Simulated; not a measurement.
**Molecular dynamics of C₂H₂ClFO**

The input (input.yaml):

```yaml
crystal:
  periodic: [false, false, false]
  atoms:
    - { symbol: F, position_ang: [0.113737, -1.107082, 1.410474] }
    - { symbol: C, position_ang: [0.128835, -0.618113, 0.152052] }
    - { symbol: Cl, position_ang: [-0.301925, -1.901298, -0.998332] }
    - { symbol: C, position_ang: [-0.160084, 0.793041, -0.108438] }
    - { symbol: O, position_ang: [1.181692, 0.193805, -0.16492] }
    - { symbol: H, position_ang: [-0.322649, 1.472873, 0.747488] }
    - { symbol: H, position_ang: [-0.578306, 1.098772, -1.083823] }
basis:
  gaussian: { orbitals: def2-SVP }
hamiltonian:
  xc: pbe
md:
  timestep: 0.5
  n_steps: 150
  ensemble: nvt_langevin
  temperature: 500.0
  initial_velocities: maxwell_boltzmann
  seed: 288031
  friction: 0.02
scf:
  lower_state_search: "off"
```

Launched with:

```bash
$ dft run input.yaml --threads 1 --pin off --max-ram 2048MiB --backend cpu --events-out ev --progress --plain --runs-dir out
```

It starts from a relaxed structure.

Output, in part (one step line in 2, the closing report, with atoms numbered from 0):

```
md step     0: t =     0.00 fs  T =   428.6 K  F+E_penalty+E_count = -19370.29835147 eV  E_kin = 0.387780 eV  (18 SCF iters)
md step     2: t =     1.00 fs  T =   412.4 K  F+E_penalty+E_count = -19370.28225995 eV  E_kin = 0.373125 eV  (21 SCF iters)
md step     4: t =     2.00 fs  T =   404.8 K  F+E_penalty+E_count = -19370.24685621 eV  E_kin = 0.366230 eV  (22 SCF iters)
md step     6: t =     3.00 fs  T =   345.5 K  F+E_penalty+E_count = -19370.20648504 eV  E_kin = 0.312586 eV  (22 SCF iters)
md step     8: t =     4.00 fs  T =   272.1 K  F+E_penalty+E_count = -19370.16734232 eV  E_kin = 0.246212 eV  (22 SCF iters)
md step    10: t =     5.00 fs  T =   303.6 K  F+E_penalty+E_count = -19370.13360811 eV  E_kin = 0.274707 eV  (22 SCF iters)
md step    12: t =     6.00 fs  T =   304.1 K  F+E_penalty+E_count = -19370.10750925 eV  E_kin = 0.275184 eV  (22 SCF iters)
md step    14: t =     7.00 fs  T =   293.8 K  F+E_penalty+E_count = -19370.09601519 eV  E_kin = 0.265818 eV  (22 SCF iters)
md step    16: t =     8.00 fs  T =   264.7 K  F+E_penalty+E_count = -19370.08877741 eV  E_kin = 0.239520 eV  (22 SCF iters)
md step    18: t =     9.00 fs  T =   254.4 K  F+E_penalty+E_count = -19370.08378720 eV  E_kin = 0.230148 eV  (22 SCF iters)
md step    20: t =    10.00 fs  T =   251.0 K  F+E_penalty+E_count = -19370.07994772 eV  E_kin = 0.227119 eV  (22 SCF iters)
md step    22: t =    11.00 fs  T =   252.5 K  F+E_penalty+E_count = -19370.08261014 eV  E_kin = 0.228466 eV  (22 SCF iters)
md step    24: t =    12.00 fs  T =   306.0 K  F+E_penalty+E_count = -19370.09654512 eV  E_kin = 0.276830 eV  (22 SCF iters)
md step    26: t =    13.00 fs  T =   288.8 K  F+E_penalty+E_count = -19370.10084972 eV  E_kin = 0.261348 eV  (22 SCF iters)
md step    28: t =    14.00 fs  T =   314.2 K  F+E_penalty+E_count = -19370.09257760 eV  E_kin = 0.284271 eV  (22 SCF iters)
md step    30: t =    15.00 fs  T =   298.8 K  F+E_penalty+E_count = -19370.07226885 eV  E_kin = 0.270396 eV  (22 SCF iters)
md step    32: t =    16.00 fs  T =   372.9 K  F+E_penalty+E_count = -19370.05849743 eV  E_kin = 0.337453 eV  (22 SCF iters)
md step    34: t =    17.00 fs  T =   320.3 K  F+E_penalty+E_count = -19370.05472198 eV  E_kin = 0.289841 eV  (22 SCF iters)
md step    36: t =    18.00 fs  T =   338.1 K  F+E_penalty+E_count = -19370.06528277 eV  E_kin = 0.305894 eV  (22 SCF iters)
md step    38: t =    19.00 fs  T =   384.9 K  F+E_penalty+E_count = -19370.07239702 eV  E_kin = 0.348280 eV  (22 SCF iters)
md step    40: t =    20.00 fs  T =   358.1 K  F+E_penalty+E_count = -19370.05537059 eV  E_kin = 0.324049 eV  (22 SCF iters)
md step    42: t =    21.00 fs  T =   293.1 K  F+E_penalty+E_count = -19370.02026135 eV  E_kin = 0.265195 eV  (22 SCF iters)
md step    44: t =    22.00 fs  T =   283.7 K  F+E_penalty+E_count = -19370.00282717 eV  E_kin = 0.256685 eV  (22 SCF iters)
md step    46: t =    23.00 fs  T =   350.2 K  F+E_penalty+E_count = -19370.01231488 eV  E_kin = 0.316844 eV  (21 SCF iters)
md step    48: t =    24.00 fs  T =   345.7 K  F+E_penalty+E_count = -19370.01723012 eV  E_kin = 0.312761 eV  (21 SCF iters)
md step    50: t =    25.00 fs  T =   388.7 K  F+E_penalty+E_count = -19370.00862739 eV  E_kin = 0.351740 eV  (21 SCF iters)
md step    52: t =    26.00 fs  T =   369.2 K  F+E_penalty+E_count = -19369.98816752 eV  E_kin = 0.334083 eV  (22 SCF iters)
md step    54: t =    27.00 fs  T =   376.3 K  F+E_penalty+E_count = -19369.96541742 eV  E_kin = 0.340490 eV  (22 SCF iters)
md step    56: t =    28.00 fs  T =   412.0 K  F+E_penalty+E_count = -19369.94071024 eV  E_kin = 0.372776 eV  (22 SCF iters)
md step    58: t =    29.00 fs  T =   321.4 K  F+E_penalty+E_count = -19369.91249819 eV  E_kin = 0.290809 eV  (22 SCF iters)
md step    60: t =    30.00 fs  T =   319.0 K  F+E_penalty+E_count = -19369.89448952 eV  E_kin = 0.288597 eV  (21 SCF iters)
md step    62: t =    31.00 fs  T =   250.6 K  F+E_penalty+E_count = -19369.88767423 eV  E_kin = 0.226789 eV  (22 SCF iters)
md step    64: t =    32.00 fs  T =   276.1 K  F+E_penalty+E_count = -19369.87941967 eV  E_kin = 0.249815 eV  (22 SCF iters)
md step    66: t =    33.00 fs  T =   253.2 K  F+E_penalty+E_count = -19369.86586120 eV  E_kin = 0.229093 eV  (22 SCF iters)
md step    68: t =    34.00 fs  T =   201.5 K  F+E_penalty+E_count = -19369.85414090 eV  E_kin = 0.182283 eV  (22 SCF iters)
md step    70: t =    35.00 fs  T =   257.0 K  F+E_penalty+E_count = -19369.85913791 eV  E_kin = 0.232554 eV  (22 SCF iters)
md step    72: t =    36.00 fs  T =   244.4 K  F+E_penalty+E_count = -19369.88015937 eV  E_kin = 0.221183 eV  (22 SCF iters)
md step    74: t =    37.00 fs  T =   236.9 K  F+E_penalty+E_count = -19369.90616518 eV  E_kin = 0.214326 eV  (22 SCF iters)
md step    76: t =    38.00 fs  T =   331.1 K  F+E_penalty+E_count = -19369.93657051 eV  E_kin = 0.299570 eV  (22 SCF iters)
md step    78: t =    39.00 fs  T =   301.3 K  F+E_penalty+E_count = -19369.96576064 eV  E_kin = 0.272637 eV  (22 SCF iters)
md step    80: t =    40.00 fs  T =   403.6 K  F+E_penalty+E_count = -19369.99686917 eV  E_kin = 0.365146 eV  (22 SCF iters)
md step    82: t =    41.00 fs  T =   446.2 K  F+E_penalty+E_count = -19370.03995402 eV  E_kin = 0.403713 eV  (22 SCF iters)
md step    84: t =    42.00 fs  T =   465.2 K  F+E_penalty+E_count = -19370.07956423 eV  E_kin = 0.420902 eV  (22 SCF iters)
md step    86: t =    43.00 fs  T =   539.7 K  F+E_penalty+E_count = -19370.11013973 eV  E_kin = 0.488370 eV  (22 SCF iters)
md step    88: t =    44.00 fs  T =   627.4 K  F+E_penalty+E_count = -19370.11846280 eV  E_kin = 0.567666 eV  (21 SCF iters)
md step    90: t =    45.00 fs  T =   626.5 K  F+E_penalty+E_count = -19370.09628227 eV  E_kin = 0.566885 eV  (22 SCF iters)
md step    92: t =    46.00 fs  T =   577.9 K  F+E_penalty+E_count = -19370.06397486 eV  E_kin = 0.522865 eV  (21 SCF iters)
md step    94: t =    47.00 fs  T =   539.9 K  F+E_penalty+E_count = -19370.04822390 eV  E_kin = 0.488511 eV  (22 SCF iters)
md step    96: t =    48.00 fs  T =   570.2 K  F+E_penalty+E_count = -19370.04718832 eV  E_kin = 0.515922 eV  (22 SCF iters)
md step    98: t =    49.00 fs  T =   618.6 K  F+E_penalty+E_count = -19370.04905112 eV  E_kin = 0.559731 eV  (21 SCF iters)
md step   100: t =    50.00 fs  T =   626.8 K  F+E_penalty+E_count = -19370.04922961 eV  E_kin = 0.567176 eV  (22 SCF iters)
md step   102: t =    51.00 fs  T =   723.4 K  F+E_penalty+E_count = -19370.04097403 eV  E_kin = 0.654547 eV  (22 SCF iters)
md step   104: t =    52.00 fs  T =   714.9 K  F+E_penalty+E_count = -19370.03385544 eV  E_kin = 0.646838 eV  (22 SCF iters)
md step   106: t =    53.00 fs  T =   754.1 K  F+E_penalty+E_count = -19370.05632060 eV  E_kin = 0.682324 eV  (22 SCF iters)
md step   108: t =    54.00 fs  T =   752.4 K  F+E_penalty+E_count = -19370.08400310 eV  E_kin = 0.680788 eV  (22 SCF iters)
md step   110: t =    55.00 fs  T =   752.1 K  F+E_penalty+E_count = -19370.08450065 eV  E_kin = 0.680507 eV  (22 SCF iters)
md step   112: t =    56.00 fs  T =   693.8 K  F+E_penalty+E_count = -19370.04843234 eV  E_kin = 0.627770 eV  (22 SCF iters)
md step   114: t =    57.00 fs  T =   684.5 K  F+E_penalty+E_count = -19370.02280372 eV  E_kin = 0.619353 eV  (22 SCF iters)
md step   116: t =    58.00 fs  T =   752.6 K  F+E_penalty+E_count = -19370.02832616 eV  E_kin = 0.680931 eV  (22 SCF iters)
md step   118: t =    59.00 fs  T =   776.3 K  F+E_penalty+E_count = -19370.02621890 eV  E_kin = 0.702406 eV  (22 SCF iters)
md step   120: t =    60.00 fs  T =   687.8 K  F+E_penalty+E_count = -19369.99119597 eV  E_kin = 0.622319 eV  (22 SCF iters)
md step   122: t =    61.00 fs  T =   620.8 K  F+E_penalty+E_count = -19369.95343529 eV  E_kin = 0.561746 eV  (22 SCF iters)
md step   124: t =    62.00 fs  T =   515.5 K  F+E_penalty+E_count = -19369.93740151 eV  E_kin = 0.466432 eV  (22 SCF iters)
md step   126: t =    63.00 fs  T =   560.5 K  F+E_penalty+E_count = -19369.95363484 eV  E_kin = 0.507191 eV  (22 SCF iters)
md step   128: t =    64.00 fs  T =   554.3 K  F+E_penalty+E_count = -19369.97088645 eV  E_kin = 0.501525 eV  (22 SCF iters)
md step   130: t =    65.00 fs  T =   617.8 K  F+E_penalty+E_count = -19369.95989544 eV  E_kin = 0.559020 eV  (22 SCF iters)
md step   132: t =    66.00 fs  T =   574.6 K  F+E_penalty+E_count = -19369.93331782 eV  E_kin = 0.519874 eV  (22 SCF iters)
md step   134: t =    67.00 fs  T =   643.9 K  F+E_penalty+E_count = -19369.93155682 eV  E_kin = 0.582633 eV  (22 SCF iters)
md step   136: t =    68.00 fs  T =   680.3 K  F+E_penalty+E_count = -19369.95016459 eV  E_kin = 0.615540 eV  (22 SCF iters)
md step   138: t =    69.00 fs  T =   635.4 K  F+E_penalty+E_count = -19369.94755750 eV  E_kin = 0.574906 eV  (22 SCF iters)
md step   140: t =    70.00 fs  T =   584.1 K  F+E_penalty+E_count = -19369.90428311 eV  E_kin = 0.528498 eV  (22 SCF iters)
md step   142: t =    71.00 fs  T =   534.0 K  F+E_penalty+E_count = -19369.83586738 eV  E_kin = 0.483197 eV  (22 SCF iters)
md step   144: t =    72.00 fs  T =   496.8 K  F+E_penalty+E_count = -19369.77448350 eV  E_kin = 0.449508 eV  (22 SCF iters)
md step   146: t =    73.00 fs  T =   471.0 K  F+E_penalty+E_count = -19369.75525769 eV  E_kin = 0.426189 eV  (22 SCF iters)
md step   148: t =    74.00 fs  T =   410.5 K  F+E_penalty+E_count = -19369.75983807 eV  E_kin = 0.371438 eV  (22 SCF iters)
md step   150: t =    75.00 fs  T =   518.5 K  F+E_penalty+E_count = -19369.76937241 eV  E_kin = 0.469169 eV  (22 SCF iters)
Total energy: -19369.76939434 eV, -711.8258959406 hartree
Atom 0 at     0.214009    -1.212817     1.486716 Å, force     0.259421    -0.412787    -1.265132 eV/Å
Atom 1 at     0.110749    -0.631137     0.213249 Å, force     0.749845    -2.306094     1.025824 eV/Å
Atom 2 at    -0.114666    -1.786477    -1.084382 Å, force    -0.906223    -0.329367     0.252102 eV/Å
Atom 3 at    -0.094801     0.760570     0.333588 Å, force    -2.388999     2.700362    -0.418337 eV/Å
Atom 4 at     1.089257     0.233651    -0.156493 Å, force     2.654287    -0.098841     0.160055 eV/Å
Atom 5 at    -0.029888     1.161775     1.354344 Å, force    -0.262594     0.259812     0.219000 eV/Å
Atom 6 at    -0.707049     1.311914    -0.400622 Å, force    -0.105737     0.186914     0.026488 eV/Å
Dipole moment:    -0.246458     0.300029    -0.010673 e Å
```

All steps were run. The mean temperature of the second half is 18 % above the set value. A run of 0.075 ps of so small a system gives no equilibrium averages.

The same pairs are bonded in the first frame and the last. Pairs count as bonded within 1.25 times the sum of covalent radii (0.12 Å more for H–H).

Last frame:

```xyz
7
Properties=species:S:1:pos:R:3
F 0.214 -1.213 1.487
C 0.111 -0.631 0.213
Cl -0.115 -1.786 -1.084
C -0.095 0.761 0.334
O 1.089 0.234 -0.157
H -0.030 1.162 1.354
H -0.707 1.312 -0.401
```

Time of the run: 110 s on 1 thread of Intel(R) Xeon(R) 6975P-C (Granite Rapids) (shared host), peak memory 0.11 GiB.
